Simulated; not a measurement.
Compare A (`COCC=N`) with its isomer B (`C=NC(C)O`).

Gas-phase electronic energies from the program, PBE0-D4/def2-TZVP geometries. CCSD(T)/CBS is the MP2 limit (def2-TZVPP, def2-QZVPP) plus CCSD(T) − MP2 in def2-TZVPP, frozen cores. Functionals use def2-TZVPP. B3LYP here is the variant with VWN-RPA as its local correlation; programs differ in this. Each species was taken in one conformer, which may not be the lowest.

A:

Z-matrix (Å, degrees):
```
C
O 1 1.406
H 1 1.099 2 111.2
H 1 1.090 2 107.2 3 -119.1
H 1 1.097 2 112.1 3 121.4
C 2 1.400 1 112.7 3 -60.3
C 6 1.506 2 112.8 1 -69.9
H 6 1.096 2 106.2 1 171.3
H 6 1.102 2 111.5 1 54.1
N 7 1.262 6 127.4 2 140.4
H 7 1.095 6 114.6 2 -40.8
H 10 1.023 7 110.6 6 -1.9
```

B:

Z-matrix (Å, degrees):
```
C
N 1 1.447
O 1 1.403 2 108.6
C 1 1.516 2 109.1 3 -122.5
H 1 1.100 2 111.6 3 115.6
C 2 1.257 1 118.2 3 -126.1
H 3 0.964 1 106.8 2 -46.6
H 4 1.091 1 109.4 2 175.3
H 4 1.093 1 110.0 2 55.5
H 4 1.092 1 111.0 2 -64.3
H 6 1.090 2 119.5 1 -179.6
H 6 1.098 2 123.2 1 0.5
```

Task: Which isomer does CCSD(T)/CBS put lower? Give the gap. (Best estimate.)

Result: The calculation gave: B, by 11.8 kcal/mol.

Task: Give E(B) − E(A) in kcal/mol with MP2/def2-TZVPP, ωB97M-V, HF/def2-TZVPP, B3LYP, r2SCAN-D4, PBE0-D4, PBE-D4. (Best estimate.)

Result: the program gave: MP2/def2-TZVPP -12.5, ωB97M-V -11.0, HF/def2-TZVPP -9.5, B3LYP -10.0, r2SCAN-D4 -11.1, PBE0-D4 -11.0, PBE-D4 -10.8. None reverses the order clearly.

Largest T1 diagnostic: 0.012.

In def2-TZVPP, CCSD(T) changes the Hartree–Fock value by −1.8 kcal/mol (the triples alone add −0.2 kcal/mol) and MP2 changes it by −3.1 kcal/mol.

Wall-clock times of runs on species here (12 atoms): PBE-D4/def2-TZVPP single point (2 runs), 1.9 to 2.4 s each; PBE0-D4/def2-TZVPP single point (2 runs), 2 to 2.4 s each; r2SCAN-D4/def2-TZVPP single point (2 runs), 3.5 to 4.4 s each; PBE0-D4/def2-TZVP relaxation (2 runs), 21 s each; MP2/def2-QZVPP single point (2 runs), 21 to 24 s each; CCSD(T)/def2-TZVPP single point (2 runs), 2.4 to 2.8 min each. They ran on 4 threads of Arm Neoverse V1 or Arm Neoverse V2. The hosts were shared with other jobs. The program was a development build.
